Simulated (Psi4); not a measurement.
# SiS (SMILES [Si-]#[S+]): FNO-CCSD(T)/cc-pVDZ (occ tolerance 0.0003, sweep point 2), part 2 of 2

Psi4 1.11. The steps go on from the part before.

## (3) The distorted shape

job.in

```
memory 1.6 GB

molecule system {
  Si     0.000000     0.000000    -0.964679
  S      0.000000     0.000000     1.929321
  symmetry c1
}

set {
  basis cc-pVDZ
  reference rhf
  puream true
  scf_type pk
  num_frozen_docc 10
  occ_tolerance 0.0003
}

e = energy('fno-ccsd(t)')
```

Command:

```
psi4 job.in job.out -n 1
```

job.out:

```text
Psi4 1.11 release

   => Loading Basis Set <=

    Name: CC-PVDZ
    Role: ORBITAL
    Keyword: BASIS

         ---------------------------------------------------------
                                   SCF
                              RHF Reference
                        1 Threads,   1525 MiB Core
         ---------------------------------------------------------

  ==> Geometry <==

    Molecular point group: c1
    Full point group: C_inf_v

    Geometry (in Angstrom), charge = 0, multiplicity = 1:

       Center              X                  Y                   Z               Mass
    ------------   -----------------  -----------------  -----------------  -----------------
         SI           0.000000000000     0.000000000000    -1.543431542055    27.976926534650
         S            0.000000000000     0.000000000000     1.350568457945    31.972071174400

  Running in c1 symmetry.

  Rotational constants: A = ************  B =      0.13490  C =      0.13490 [cm^-1]
  Rotational constants: A = ************  B =   4044.18765  C =   4044.18765 [MHz]
  Nuclear repulsion =   40.959120660013824

  Charge       = 0
  Multiplicity = 1
  Electrons    = 30
  Nalpha       = 15
  Nbeta        = 15

  ==> Algorithm <==

  SCF Algorithm Type is PK.
  DIIS enabled.
  MOM disabled.
  Fractional occupation disabled.
  Guess Type is SAD.
  Energy threshold   = 1.00e-08
  Density threshold  = 1.00e-08
  Integral threshold = 1.00e-12

  ==> Primary Basis <==

  Basis Set: CC-PVDZ
    Blend: CC-PVDZ
    Number of shells: 16
    Number of basis functions: 36
    Number of Cartesian functions: 38
    Spherical Harmonics?: true
    Max angular momentum: 2

  ==> Integral Setup <==

  Using in-core PK algorithm.
   Calculation information:
      Number of atoms:                   2
      Number of AO shells:              16
      Number of primitives:            100
      Number of atomic orbitals:        38
      Number of basis functions:        36

      Integral cutoff                 1.00e-12
      Number of threads:                 1

  Performing in-core PK
  Using 444222 doubles for integral storage.
  We computed 9297 shell quartets total.
  Whereas there are 9316 unique shell quartets.

  ==> DiskJK: Disk-Based J/K Matrices <==

    J tasked:                  Yes
    K tasked:                  Yes
    wK tasked:                  No
    Memory [MiB]:             1144
    Schwarz Cutoff:          1E-12

  Minimum eigenvalue in the overlap matrix is 5.4924026154E-02.
  Reciprocal condition number of the overlap matrix is 2.3473516033E-02.
    Using symmetric orthogonalization.

  ==> Pre-Iterations <==

  SCF Guess: Superposition of Atomic Densities via on-the-fly atomic UHF (no occupation information).

   -------------------------
    Irrep   Nso     Nmo
   -------------------------
     A         36      36
   -------------------------
    Total      36      36
   -------------------------

  ==> Iterations <==

                        Total Energy        Delta E     RMS |[F,P]|

   @RHF iter SAD:  -685.24172046853869   -6.85242e+02   0.00000e+00
   @RHF iter   1:  -686.01433815044402   -7.72618e-01   1.27889e-02 DIIS/ADIIS
   @RHF iter   2:  -683.44769644663427    2.56664e+00   3.98049e-02 DIIS/ADIIS
   @RHF iter   3:  -686.27014800824816   -2.82245e+00   3.34514e-03 DIIS/ADIIS
   @RHF iter   4:  -686.28172083194693   -1.15728e-02   1.36398e-03 DIIS/ADIIS
   @RHF iter   5:  -686.28663156464313   -4.91073e-03   4.79230e-04 DIIS/ADIIS
   @RHF iter   6:  -686.28902100721268   -2.38944e-03   6.71112e-04 DIIS/ADIIS
   @RHF iter   7:  -686.29098601594501   -1.96501e-03   5.17548e-04 DIIS/ADIIS
   @RHF iter   8:  -686.29322076152835   -2.23475e-03   1.50155e-04 DIIS/ADIIS
   @RHF iter   9:  -686.29324926553716   -2.85040e-05   3.91422e-05 DIIS
   @RHF iter  10:  -686.29325459254846   -5.32701e-06   3.11107e-05 DIIS
   @RHF iter  11:  -686.29325764220175   -3.04965e-06   7.01156e-06 DIIS
   @RHF iter  12:  -686.29325780696968   -1.64768e-07   6.60750e-07 DIIS
   @RHF iter  13:  -686.29325780872898   -1.75930e-09   2.34147e-07 DIIS
   @RHF iter  14:  -686.29325780894749   -2.18506e-10   1.33893e-08 DIIS
   @RHF iter  15:  -686.29325780894783   -3.41061e-13   1.48201e-09 DIIS
  Energy and wave function converged.

  ==> Post-Iterations <==

    Orbital Energies [Eh]
    ---------------------

    Doubly Occupied:

       1A    -91.926929     2A    -68.939655     3A     -8.918345
       4A     -6.600185     5A     -6.596026     6A     -6.596026
       7A     -6.273204     8A     -4.373671     9A     -4.373671
      10A     -4.369767    11A     -0.809712    12A     -0.612740
      13A     -0.320135    14A     -0.308101    15A     -0.308101

    Virtual:

      16A     -0.044171    17A     -0.044171    18A      0.035193
      19A      0.343852    20A      0.417386    21A      0.425430
      22A      0.425430    23A      0.474678    24A      0.474678
      25A      0.476308    26A      0.476308    27A      0.544396
      28A      0.769461    29A      0.781668    30A      0.781668
      31A      0.843708    32A      0.909141    33A      0.909141
      34A      0.920890    35A      0.920890    36A      1.134823

    Final Occupation by Irrep:
              A
    DOCC [    15 ]
    NA   [    15 ]
    NB   [    15 ]

  @RHF Final Energy:  -686.29325780894783

   => Energetics <=

    Nuclear Repulsion Energy =             40.9591206600138236
    One-Electron Energy =               -1031.8522193460116796
    Two-Electron Energy =                 304.5998408770500419
    Total Energy =                       -686.2932578089478284

Computation Completed

Properties will be evaluated at   0.000000,   0.000000,   0.000000 [a0]

Properties computed using the SCF density matrix

 Multipole Moments:

 ------------------------------------------------------------------------------------
     Multipole            Electronic (a.u.)      Nuclear  (a.u.)        Total (a.u.)
 ------------------------------------------------------------------------------------

 L = 1.  Multiply by 2.5417464519 to convert [e a0] to [Debye]
 Dipole X            :          0.0000000            0.0000000            0.0000000
 Dipole Y            :          0.0000000            0.0000000            0.0000000
 Dipole Z            :         -2.4041490            0.0019913           -2.4021578
 Magnitude           :                                                    2.4021578

 ------------------------------------------------------------------------------------

	total time  =          2 seconds =       0.03 minutes
 MINTS: Wrapper to libmints.

   Calculation information:
      Number of threads:                 1
      Number of atoms:                   2
      Number of AO shells:              16
      Number of SO shells:              16
      Number of primitives:            100
      Number of atomic orbitals:        38
      Number of basis functions:        36

      Number of irreps:                  1
      Integral cutoff                 1.00e-12
      Number of functions per irrep: [  36 ]

 OEINTS: Overlap, kinetic, potential, dipole, and quadrupole integrals
         stored in file 35.

      Computing two-electron integrals...done
      Computed 52557 non-zero two-electron integrals.
        Stored in file 33.

        *******************************************************
        *                                                     *
        *               Frozen Natural Orbitals               *
        *                                                     *
        *******************************************************

        ==> Transform (OV|OV) integrals <==

	Presorting SO-basis two-electron integrals.
	Sorting File: SO Ints (nn|nn) nbuckets = 1
	Constructing frozen core operators
	Starting first half-transformation.
	Sorting half-transformed integrals.
	First half integral transformation complete.
	Starting second half-transformation.
	Two-electron integral transformation complete.

        ==> Build MP2 amplitudes, OPDM, and NOs <==

        OS MP2 correlation energy:            -0.157266871582
        SS MP2 correlation energy:            -0.047203703842
        MP2 correlation energy:               -0.204470575424
      * MP2 total energy:                   -686.497728384372

        Cutoff for significant NO occupancy: 3.000e-04

        No. virtuals per irrep (original):  [  21 ]
        No. virtuals per irrep (truncated): [  21 ]

        Retaining 21 of 21 virtual orbitals.

	total time  =          0 seconds =       0.00 minutes

        ==> Transform all two-electron integrals <==

	Presorting SO-basis two-electron integrals.
	Sorting File: SO Ints (nn|nn) nbuckets = 1
	Constructing frozen core operators
	Starting first half-transformation.
	Sorting half-transformed integrals.
	First half integral transformation complete.
	Starting second half-transformation.
	Two-electron integral transformation complete.

	total time  =          0 seconds =       0.00 minutes

        **********************************************************
        *                                                        *
        *                   CCSD Integral Sort                   *
        *                                                        *
        **********************************************************

        CC integral sort will use                      2.44 mb

        Number of (ab|cd) temporary files:                2
        Number of (ab|ci) temporary files:                3
        Starting temporary file number:                 270

        Initial sort........done.

        Sort (IJ|KL)........done.
        Sort (IJ|KA) 1/2....done.
        Sort (IJ|KA) 2/2....done.
        Sort (IA|JB)........done.
        Sort (IJ|AB)........done.
        Sort (IA|BC) 1/3....done.
        Sort (IA|BC) 2/3....done.
        Sort (IA|BC) 3/3....done.
        Sort (AB|CD) 1/2....done.
        Sort (AB|CD) 2/2....done.

	total time  =          0 seconds =       0.00 minutes

        *****************************************************
        *                                                   *
        *                       CCSD                        *
        *                                                   *
        *****************************************************

  ==> Input parameters <==

        Freeze core orbitals?                 yes
        Use frozen natural orbitals?          yes
        r_convergence:                  1.000e-07
        e_convergence:                  1.000e-06
        Number of DIIS vectors:                 8
        Number of frozen core orbitals:        10
        Number of active occupied orbitals:     5
        Number of active virtual orbitals:     21
        Number of frozen virtual orbitals:      0

  ==> Memory <==

        available memory =                           1525.88 mb
        minimum memory requirements for CCSD =          0.26 mb
        (T) algorithm:                                  0.19 mb (low-memory)
        memory requirements for CCSD(T) =               0.19 mb

  ==> Define tiling <==

        v(ab,cd) diagrams will be evaluated in   1 blocks.
        v(ab,ci) diagrams will be evaluated in   1 blocks over ov2.
        v(ab,ci) diagrams will be evaluated in   1 blocks over ov.

  Allocate cpu memory (     0.67 mb).....done.
  Initialize cpu memory..................done.

  ==> MP4(SDQ) <==

        1st-order doubles amplitudes...............done.
        MP2 energy.................................done.
        MP3 energy.................................done.
        2nd-order singles and doubles amplitudes...done.
        MP4(SD)....................................done.
        MP4(Q).....................................done.

  Begin singles and doubles coupled cluster iterations

   Iter  DIIS          Energy       d(Energy)          |d(T)|     time
      0   0 1   -0.2392887046   -0.2392887046    0.1102478628        0
      1   1 1   -0.2352589795    0.0040297251    0.1305741055        0
      2   2 1   -0.2431255410   -0.0078665615    0.1041224853        0
      3   3 1   -0.2620751667   -0.0189496257    0.0673640640        0
      4   4 1   -0.2599421433    0.0021330235    0.0572086073        0
      5   5 1   -0.2574730367    0.0024691066    0.0389178823        0
      6   6 1   -0.2577681887   -0.0002951520    0.0084477467        0
      7   7 1   -0.2581608236   -0.0003926349    0.0043537051        0
      8   8 1   -0.2582685460   -0.0001077224    0.0005580310        0
      9   8 2   -0.2581823613    0.0000861847    0.0005490344        0
     10   8 3   -0.2581960195   -0.0000136582    0.0001236652        0
     11   8 4   -0.2581915189    0.0000045007    0.0000390208        0
     12   8 5   -0.2581916389   -0.0000001200    0.0000085429        0
     13   8 6   -0.2581918535   -0.0000002146    0.0000028190        0
     14   8 7   -0.2581918479    0.0000000056    0.0000010517        0
     15   8 8   -0.2581918077    0.0000000402    0.0000003522        0
     16   8 1   -0.2581918055    0.0000000022    0.0000002399        0
     17   8 2   -0.2581917988    0.0000000066    0.0000000753        0

  CCSD iterations converged!

        T1 diagnostic:                         0.190817046270
        D1 diagnostic:                         0.397330376856

        OS MP2 FNO correction:                -0.000000000000
        SS MP2 FNO correction:                -0.000000000000
        MP2 FNO correction:                   -0.000000000000

        OS MP2 correlation energy:            -0.157266871582
        SS MP2 correlation energy:            -0.047203703842
        MP2 correlation energy:               -0.204470575424
      * MP2 total energy:                   -686.497728384372

        OS MP2.5 correlation energy:          -0.168523988118
        SS MP2.5 correlation energy:          -0.045994093071
        MP2.5 correlation energy:             -0.214518081189
      * MP2.5 total energy:                 -686.507775890137

        OS MP3 correlation energy:            -0.179781104654
        SS MP3 correlation energy:            -0.044784482300
        MP3 correlation energy:               -0.224565586954
      * MP3 total energy:                   -686.517823395902

        OS MP4(SDQ) correlation energy:       -0.196718867542
        SS MP4(SDQ) correlation energy:       -0.044664346953
        MP4(SDQ) correlation energy:          -0.246261602905
      * MP4(SDQ) total energy:              -686.539519411853

        OS CCSD correlation energy:           -0.201210865525
        SS CCSD correlation energy:           -0.056980933324
        CCSD correlation energy:              -0.258191798849
      * CCSD total energy:                  -686.551449607797

  Total time for CCSD iterations:        0.04 s (user)
                                         0.07 s (system)
                                            0 s (total)

  Time per iteration:                    0.00 s (user)
                                         0.00 s (system)
                                         0.00 s (total)

	total time  =          0 seconds =       0.00 minutes

        ==> Resort (ov|vv) integrals for low-memory (T) computation <==

        *******************************************************
        *                                                     *
        *                      CCSD(T)                        *
        *                                                     *
        *******************************************************

        Using low-memory algorithm.

        num_threads:                      1
        available memory:        1525.88 mb
        memory requirements:        0.19 mb

        Number of abc combinations: 1771

        Computing (T) correction...

        % complete  total time
              10.1         0 s
              20.0         0 s
              30.0         0 s
              40.0         0 s
              50.0         0 s
              60.0         0 s
              70.0         0 s
              80.0         0 s
              90.0         0 s

        (T) energy                            -0.047598184036

        CCSD(T) correlation energy            -0.305789982885
      * CCSD(T) total energy                -686.599047791833

	total time  =          0 seconds =       0.00 minutes

    Psi4 run time: 0:00:04.52
```

It took 5.8 s on 1 thread of Intel Xeon 6975P-C (Granite Rapids), shared host; peak memory 0.27 GiB.

## (4) Outcome

What follows sums up all 2 parts.

At FNO-CCSD(T)/cc-pVDZ (occ tolerance 0.0003, sweep point 2), 10 core orbitals frozen:

| quantity | value |
| --- | --- |
| first shape: total energy | -686.71673 Eh |
| first shape: HOMO energy (Hartree–Fock orbitals) | -10.54 eV |
| first shape: LUMO energy (Hartree–Fock orbitals) | 0.87 eV |
| first shape: HOMO–LUMO gap (Hartree–Fock orbitals) | 11.41 eV |
| first shape: correlation energy (10 core orbitals frozen) | -235.9 mEh |
| first shape: (T) correction | -10.71 mEh |
| first shape: T1 diagnostic | 0.025 |
| distorted shape: total energy | -686.59905 Eh |
| distorted shape: HOMO energy (Hartree–Fock orbitals) | -8.38 eV |
| distorted shape: LUMO energy (Hartree–Fock orbitals) | -1.20 eV |
| distorted shape: HOMO–LUMO gap (Hartree–Fock orbitals) | 7.18 eV |
| distorted shape: correlation energy (10 core orbitals frozen) | -305.8 mEh |
| distorted shape: (T) correction | -47.60 mEh |
| distorted shape: T1 diagnostic | 0.191 |
| energy change with the Si1–S2 bond stretched from 1.929 to 2.894 Å | 3.202 eV |

With the Si1–S2 bond stretched from 1.929 to 2.894 Å the energy rises by 3.20 eV (74 kcal/mol). The first shape isn't relaxed at this level, so the change isn't measured from a minimum. A restricted reference can't describe the breaking bond well at this length. The T1 diagnostic (first shape) of 0.025 is above the customary mark for such species, so a single reference may not serve. The triples (first shape) make up 4.5 % of the correlation energy. The T1 diagnostic (distorted shape) of 0.191 is above the customary mark for such species, so a single reference may not serve. The triples (distorted shape) make up 15.6 % of the correlation energy.
